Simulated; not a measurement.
**Nudged elastic band run: CH6N2**

Input:

```yaml
crystal:
  periodic: [false, false, false]
  atoms:
    - { symbol: "N", position_ang: [-0.695441, 0.648386, -0.925523] }
    - { symbol: C, position_ang: [0.450743, 0.156484, -0.214185] }
    - { symbol: "N", position_ang: [0.1342, -0.858184, 0.773039] }
    - { symbol: H, position_ang: [-1.230101, -0.119956, -1.291423] }
    - { symbol: H, position_ang: [-1.304765, 1.170829, -0.320968] }
    - { symbol: H, position_ang: [0.968901, 1.024206, 0.212739] }
    - { symbol: H, position_ang: [1.137485, -0.292447, -0.933826] }
    - { symbol: H, position_ang: [0.963639, -1.31165, 1.113433] }
    - { symbol: H, position_ang: [-0.336161, -0.463968, 1.569613] }
basis:
  gaussian: { orbitals: def2-SVP }
hamiltonian:
  xc: hf
neb:
  order_check: false
  images: 5
  f_tol: 0.05
  max_iterations: 60
  final_atoms:
    - { symbol: "N", position_ang: [-0.8455861, 0.31663651, -0.89547393] }
    - { symbol: C, position_ang: [0.37917599, 0.1257994, -0.15487765] }
    - { symbol: "N", position_ang: [0.26380526, -1.01124716, 0.72631916] }
    - { symbol: H, position_ang: [-1.60616582, 0.55223366, -0.28171175] }
    - { symbol: H, position_ang: [-0.75154359, 1.07585886, -1.54608241] }
    - { symbol: H, position_ang: [0.6821146, 1.03984821, 0.38720963] }
    - { symbol: H, position_ang: [1.1745963, -0.08563564, -0.87154742] }
    - { symbol: H, position_ang: [1.15374713, -1.24115694, 1.12973017] }
    - { symbol: H, position_ang: [-0.36164377, -0.81863691, 1.4893332] }
  initial_path:
    images:
      - { positions_ang: [[-0.695441, 0.648386, -0.925523], [0.450743, 0.156484, -0.214185], [0.1342, -0.858184, 0.773039], [-1.230101, -0.119956, -1.291423], [-1.304765, 1.170829, -0.320968], [0.968901, 1.024206, 0.212739], [1.137485, -0.292447, -0.933826], [0.963639, -1.31165, 1.113433], [-0.336161, -0.463968, 1.569613]] }
      - { positions_ang: [[-0.69355559, 0.57120393, -0.92297562], [0.45708344, 0.1581593, -0.22342217], [0.11754902, -0.88403079, 0.71216271], [-1.28030208, -0.13320702, -1.04814911], [-1.21105249, 1.24171689, -0.46149289], [0.9195606, 1.02989768, 0.25363093], [1.1856638, -0.23415139, -0.93596058], [0.97418423, -1.29548241, 1.09280446], [-0.38063093, -0.50040618, 1.51630127]] }
      - { positions_ang: [[-0.69167017, 0.49402186, -0.92042824], [0.46342388, 0.15983459, -0.23265934], [0.10089803, -0.90987758, 0.65128642], [-1.33050316, -0.14645805, -0.80487523], [-1.11733998, 1.31260477, -0.60201778], [0.87022021, 1.03558936, 0.29452287], [1.2338426, -0.17585577, -0.93809516], [0.98472946, -1.27931482, 1.07217592], [-0.42510087, -0.53684436, 1.46298954]] }
      - { positions_ang: [[-0.68978476, 0.4168398, -0.91788085], [0.46976432, 0.16150989, -0.2418965], [0.08424705, -0.93572438, 0.59041013], [-1.38070424, -0.15970907, -0.56160134], [-1.02362747, 1.38349266, -0.74254267], [0.82087981, 1.04128104, 0.3354148], [1.28202141, -0.11756016, -0.94022975], [0.99527469, -1.26314723, 1.05154738], [-0.4695708, -0.57328254, 1.4096778]] }
      - { positions_ang: [[-0.74171854, 0.3834387, -0.91041188], [0.43956821, 0.14960639, -0.21289022], [0.14409978, -0.96089864, 0.63571314], [-1.4558581, 0.07760517, -0.46830481], [-0.93293284, 1.28094806, -1.01038925], [0.77462474, 1.04080343, 0.35267975], [1.24621304, -0.10691865, -0.91733564], [1.04809884, -1.25581714, 1.07760831], [-0.43359512, -0.65506733, 1.4362296]] }
      - { positions_ang: [[-0.79365232, 0.3500376, -0.9029429], [0.4093721, 0.1377029, -0.18388393], [0.20395252, -0.9860729, 0.68101615], [-1.53101196, 0.31491941, -0.37500828], [-0.84223822, 1.17840346, -1.27823583], [0.72836967, 1.04032582, 0.36994469], [1.21040467, -0.09627715, -0.89444153], [1.10092298, -1.24848704, 1.10366924], [-0.39761945, -0.73685212, 1.4627814]] }
      - { positions_ang: [[-0.8455861, 0.31663651, -0.89547393], [0.37917599, 0.1257994, -0.15487765], [0.26380526, -1.01124716, 0.72631916], [-1.60616582, 0.55223366, -0.28171175], [-0.75154359, 1.07585886, -1.54608241], [0.6821146, 1.03984821, 0.38720963], [1.1745963, -0.08563564, -0.87154742], [1.15374713, -1.24115694, 1.12973017], [-0.36164377, -0.81863691, 1.4893332]] }
```

Launched with:

```bash
$ dft run input.yaml --threads 1 --pin off --max-ram 2048MiB --backend cpu --events-out ev --progress --plain --runs-dir out
```

Output, in part (warnings, iteration lines, the closing report on the highest movable image, with atoms numbered from 0):

```
NEB end point (image 0): max|allowed force component| = 1.079e-2 eV/Å (the criterion of neb.relax_end_points is 1.000e-2)
NEB end point (image 6): max|allowed force component| = 4.816e-3 eV/Å (the criterion of neb.relax_end_points is 1.000e-2)
NEB iter   1: max|band force component| = 6.132e0 eV/Å  barrier→ = 1.0544 eV  barrier← = 0.8520 eV  Δτ_max = 0.1603 Å  (178 SCF iters)
NEB iter   2: max|band force component| = 1.397e0 eV/Å  barrier→ = 0.2541 eV  barrier← = 0.0517 eV  Δτ_max = 0.0387 Å  (134 SCF iters)
NEB iter   3: max|band force component| = 3.128e-1 eV/Å  barrier→ = 0.2213 eV  barrier← = 0.0188 eV  CI = image 4  Δτ_max = 0.0514 Å  (108 SCF iters)
NEB iter   4: max|band force component| = 1.483e-1 eV/Å  barrier→ = 0.2144 eV  barrier← = 0.0120 eV  CI = image 4  Δτ_max = 0.0341 Å  (108 SCF iters)
NEB iter   5: max|band force component| = 6.532e-2 eV/Å  barrier→ = 0.2123 eV  barrier← = 0.0099 eV  CI = image 4  Δτ_max = 0.0603 Å  (105 SCF iters)
NEB iter   6: max|band force component| = 5.989e-2 eV/Å  barrier→ = 0.2104 eV  barrier← = 0.0080 eV  CI = image 4  Δτ_max = 0.0306 Å  (107 SCF iters)
NEB iter   7: max|band force component| = 3.139e-2 eV/Å  barrier→ = 0.2101 eV  barrier← = 0.0076 eV  CI = image 4  Δτ_max = 0.0000 Å  (255 SCF iters)
Total energy: -4085.15911940 eV, -150.1268286176 hartree
Atom 0 at    -0.769714     0.391731    -0.978047 Å, force     0.020579     0.003959     0.000006 eV/Å
Atom 1 at     0.406851     0.164147    -0.162641 Å, force    -0.009936     0.005001    -0.004706 eV/Å
Atom 2 at     0.188666    -0.953262     0.723118 Å, force    -0.000539    -0.010752    -0.000250 eV/Å
Atom 3 at    -1.596770     0.090408    -0.497473 Å, force    -0.005066    -0.003550     0.006464 eV/Å
Atom 4 at    -0.878288     1.360189    -1.215257 Å, force    -0.007151     0.008588    -0.007503 eV/Å
Atom 5 at     0.695537     1.074383     0.387318 Å, force    -0.001503     0.000109    -0.005879 eV/Å
Atom 6 at     1.250708    -0.081188    -0.811334 Å, force     0.000804     0.001947     0.000656 eV/Å
Atom 7 at     1.044245    -1.419801     0.956918 Å, force    -0.004775    -0.001683     0.007940 eV/Å
Atom 8 at    -0.252736    -0.672908     1.580297 Å, force     0.007588    -0.003619     0.003272 eV/Å
Dipole moment:     0.130175     0.298293     0.414508 e Å
```

It converged. The top lies less than 8 meV above the higher end, about what the thresholds resolve: that end is a shoulder or a very shallow well. A vibrational analysis at the climbing image gives one clearly imaginary mode, 201i cm⁻¹: a first-order saddle point.

Final band (atoms are numbered from 1 in the order of the input):

```csv
image,path coordinate (Å),energy (eV),dihedral H4–N1–C2–H6 (°)
0,0.00,0.000,-177
1,0.39,0.039,-158
2,0.78,0.123,-139
3,1.17,0.190,-118
4,1.56,0.210,-96
5,1.95,0.205,-76
6,2.35,0.202,-61
```

Run time: 32 s on 1 thread of Arm Neoverse V1, on a shared host, peak memory 0.13 GiB.
